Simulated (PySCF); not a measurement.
**CH2FO (SMILES [O]CF): U-r2SCAN/STO-3G**

What is the vertical doublet–quartet gap of CH2FO at U-r2SCAN/STO-3G? The job is set up through a Python script.

The results are computed with PySCF 2.14.0.

7 further runs of the same task are left out: 2 that didn't finish, 5 set aside as unsound or not needed.

### 1 The structure to begin with

CH2FO: 5 atoms, total charge 0, spin state doublet. As SMILES, `[O]CF`. The shape is that of a PBE0-D4/def2-TZVP optimisation.

Bond lengths: O1–C2 1.303 Å, C2–F3 1.376 Å, C2–H4 1.109 Å, C2–H5 1.109 Å. Angles: O1–C2–F3 115.4°, O1–C2–H4 109.4°, O1–C2–H5 109.4°, F3–C2–H4 107.5°, F3–C2–H5 107.5°, H4–C2–H5 107.3°.

### 2 The energy at U-r2SCAN/STO-3G

Contents of input.py:

```python
from pyscf import gto, dft

molecule = gto.M(
    atom=[
    ('O', (-1.122700, 0.202700, 0.610000)),
    ('C', (-0.009600, -0.012300, -0.033000)),
    ('F', (1.105500, -0.174700, 0.757200)),
    ('H', (-0.112900, -0.924800, -0.655200)),
    ('H', (0.189500, 0.835500, -0.720300)),
],
    verbose=3,
    max_memory=1860,
    basis='sto-3g',
    spin=1,
)

calc0 = dft.UKS(molecule, xc='r2scan')
calc0.conv_tol = 1e-10
calc0.grids.level = 5
calc0.kernel()
if not calc0.converged:
    calc0 = calc0.newton().run(calc0.mo_coeff, calc0.mo_occ)

e_tot = calc0.e_tot
print('E(%s) = %.9f' % ('R2SCAN', e_tot))
```

On the command line:

```console
$ OMP_NUM_THREADS=1 python input.py
```

Standard output:

```text
converged SCF energy = -211.243167322977  <S^2> = 0.75332235  2S+1 = 2.0033196
E(R2SCAN) = -211.243167323
```

Run time: 6.6 s. Hardware: 1 thread of Arm Neoverse V1, shared host; peak memory 0.21 GiB.

### 3 The quartet at the same level

Contents of run.py:

```python
from pyscf import gto, dft

mol = gto.Mole()
mol.atom = '''
O     -2.121596     0.383047     1.152733
C     -0.018141    -0.023244    -0.062361
F      2.089092    -0.330135     1.430901
H     -0.213350    -1.747619    -1.238149
H      0.358103     1.578866    -1.361170
'''
mol.max_memory = 1860
mol.unit = 'bohr'
mol.spin = 3
mol.verbose = 3
mol.basis = 'sto-3g'
mol.build()

calc0 = dft.UKS(mol)
calc0.xc = 'r2scan'
calc0.grids.level = 5
calc0.conv_tol = 1e-10
calc0.kernel()
if not calc0.converged:
    calc0 = calc0.newton().run(calc0.mo_coeff, calc0.mo_occ)

energy = calc0.e_tot
print(f'total energy: {energy:.8f} hartree')
```

On the command line:

```console
$ OMP_NUM_THREADS=1 python run.py
```

Standard output:

```text
WARN: HOMO 0.213275790290313 >= LUMO -0.315946030726983

WARN: HOMO 0.337384285718356 >= LUMO 0.137271757981143

WARN: HOMO 0.332525352594688 >= LUMO -0.0118926036012715

WARN: HOMO 0.309162382138817 >= LUMO -0.0434005921887134

WARN: HOMO 0.307857152742708 >= LUMO -0.0621337308874974

WARN: HOMO 0.291392300679081 >= LUMO -0.0564367930451336

WARN: HOMO 0.290299598108841 >= LUMO -0.075262599004305

WARN: HOMO 0.289158840559079 >= LUMO -0.0794324435926339

WARN: HOMO 0.289467033782768 >= LUMO -0.0797382370731289

WARN: HOMO 0.290410741362939 >= LUMO -0.0794190684479618

WARN: HOMO 0.29063990186494 >= LUMO -0.0793512516588062

WARN: HOMO 0.290642053548576 >= LUMO -0.0793726519097971

WARN: HOMO 0.290649841380261 >= LUMO -0.0793603034500286

WARN: HOMO 0.290646531843041 >= LUMO -0.079357988306649

WARN: HOMO 0.290646407445115 >= LUMO -0.079358250222166

WARN: HOMO 0.290646300336023 >= LUMO -0.0793581665070743

WARN: HOMO 0.290646794184022 >= LUMO -0.0793580388512732

converged SCF energy = -210.836921566686  <S^2> = 3.7512549  2S+1 = 4.0006274
total energy: -210.83692157 hartree
```

Wall time 9.6 s (1 thread of Arm Neoverse V1, shared host); peak memory 0.21 GiB.

### 4 Results

Level: U-r2SCAN/STO-3G.

| quantity | value |
| --- | --- |
| doublet: total energy | -211.24317 Eh |
| doublet: dipole moment | 1.26 D |
| doublet: HOMO energy (highest over α and β) | -3.38 eV |
| doublet: LUMO energy (lowest over α and β) | -1.07 eV |
| doublet: ⟨S²⟩ | 0.753 |
| quartet: total energy | -210.83692 Eh |
| quartet: dipole moment | 0.67 D |
| quartet: ⟨S²⟩ | 3.751 |
| vertical energy of the quartet above the doublet | 11.055 eV |

At this shape the quartet lies 11.05 eV (255 kcal/mol) above the doublet. In a minimal basis such a difference can be off by several eV, whatever the method. Mulliken charges (doublet) run from -0.12 on F3 to +0.10 on H4. Mulliken charges (quartet) run from -0.16 on C2 to +0.08 on H4.
